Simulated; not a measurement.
Input file:

```yaml
crystal:
  periodic: [false, false, false]
  atoms:
    - {symbol: B, position_ang: [0.000000, -0.142034, 1.513061]}
    - {symbol: Al, position_ang: [0.000000, 0.093571, -0.550188]}
    - {symbol: H, position_ang: [0.000000, -0.981351, -1.500856]}
basis:
  gaussian: {orbitals: 6-31G}
magnetization: {spin_polarized: false, initial_magnetization: 1}
correlation: {method: fic_mrcisd_q, electrons: outside_noble_gas, active_space: {window: {electrons: 3, orbitals: 3}}}
```

```sh
$ dft run in.yaml --threads 1 --pin off --events-out ev --progress --plain --max-ram 2393MiB
```

Output:

```
296 factors; integrals over basis functions are off by at most 1.3e-4 eV
mean field evaluation 1: about -7262.5840 eV, gradient 8.4e0 eV
mean field evaluation 2: about -7262.6044 eV, gradient 8.5e0 eV
mean field evaluation 4: about -7263.3714 eV, gradient 1.4e0 eV
mean field evaluation 8: about -7263.4023 eV, gradient 2.4e-1 eV
mean field evaluation 16: about -7263.4095 eV, gradient 2.6e-6 eV
mean field evaluation 32: about -7261.1342 eV, gradient 1.4e1 eV
mean field evaluation 64: about -7262.3900 eV, gradient 7.9e-2 eV
mean field evaluation 96: about -7261.1342 eV, gradient 1.4e1 eV
mean field evaluation 128: about -7263.5171 eV, gradient 4.0e-4 eV
mean field evaluation 160: about -7263.6805 eV, gradient 9.7e-1 eV
mean field evaluation 192: about -7262.3903 eV, gradient 2.8e-6 eV
mean field -7263.71842895 eV, -266.9367287387 hartree, gradient 3.3e-6 eV, S^2 0.750000; 12 other end points of the search recorded, 0 dependent functions left out
reference -7263.71842895 eV, -266.9367287387 hartree; 10, 9 occupied and 14, 15 virtual orbitals, 296 factors
state -7264.76542653 eV, -266.9752051902 hartree
contracted CI cycle   1: correlation 0.00000000 eV, 0.0000000000 hartree, residual 7.83e0 eV
contracted CI cycle   2: correlation -1.69138980 eV, -0.0621574287 hartree, residual 1.53e0 eV
contracted CI cycle   3: correlation -1.77895176 eV, -0.0653752712 hartree, residual 5.83e-1 eV
contracted CI cycle   4: correlation -1.79134931 eV, -0.0658308729 hartree, residual 2.62e-1 eV
contracted CI cycle   5: correlation -1.79418236 eV, -0.0659349854 hartree, residual 1.55e-1 eV
contracted CI cycle   6: correlation -1.79518165 eV, -0.0659717088 hartree, residual 9.69e-2 eV
contracted CI cycle   7: correlation -1.79558519 eV, -0.0659865385 hartree, residual 5.86e-2 eV
contracted CI cycle   8: correlation -1.79572688 eV, -0.0659917457 hartree, residual 2.59e-2 eV
contracted CI cycle   9: correlation -1.79575347 eV, -0.0659927229 hartree, residual 1.05e-2 eV
contracted CI cycle  10: correlation -1.79575794 eV, -0.0659928872 hartree, residual 4.90e-3 eV
contracted CI cycle  11: correlation -1.79575892 eV, -0.0659929230 hartree, residual 2.22e-3 eV
contracted CI cycle  12: correlation -1.79575911 eV, -0.0659929302 hartree, residual 9.70e-4 eV
state -7264.76542653 eV, -266.9752051902 hartree; corrected -7266.68991208 eV, -267.0459287295 hartree
Total energy: -7266.68991208 eV, -267.0459287295 hartree
```

Natural occupations: 1.7296 1.0073 0.2630.

Ran on 1 thread of Arm Neoverse V2, shared host: 0.81 s wall, 0.07 GiB peak host memory.
